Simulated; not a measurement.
**Cm, dhcp: geometry optimisation**

These are results of DFT, PBEsol, plane waves (420 eV) with PAW, scalar-relativistic, not measurements. The PAW files were generated under PBE, with cores re-solved for the functional.

k-point mesh 10×10×3, Fermi-Dirac smearing 0.05 eV, starting moments 7.00 ×2, -7.00 ×2 μB. The volume is held at 100.0 % of the element's usual volume; shape and atoms relax.

Starting structure:

```
CELL_PARAMETERS angstrom
3.48775 0.00000 0.00000
-1.74387 3.02048 0.00000
0.00000 0.00000 11.39098
ATOMIC_POSITIONS crystal
Cm 0.00000 0.00000 0.00000
Cm 0.00000 0.00000 0.50000
Cm 0.33333 0.66667 0.25000
Cm 0.66667 0.33333 0.75000
```

Q: What cell and pressure does it end with?

A: P6_3/mmc (spin ignored) with a = 3.527 Å, c = 11.138 Å (c/a = 3.158), at -3.2 GPa.

Q: How much energy does the relaxation gain?

A: 4.9 meV per atom.

Q: Which magnetic state does it end in?

A: ferrimagnetic, largest moment 6.92 μB in the atomic sphere; moments 6.92 ×2, -6.88 ×2 μB.

With an open f shell the SCF can settle in more than one state.

The PBEsol relaxation behind this (4 atoms in its input) needed 30 s on 4 threads (processor not recorded). The program was a development build.
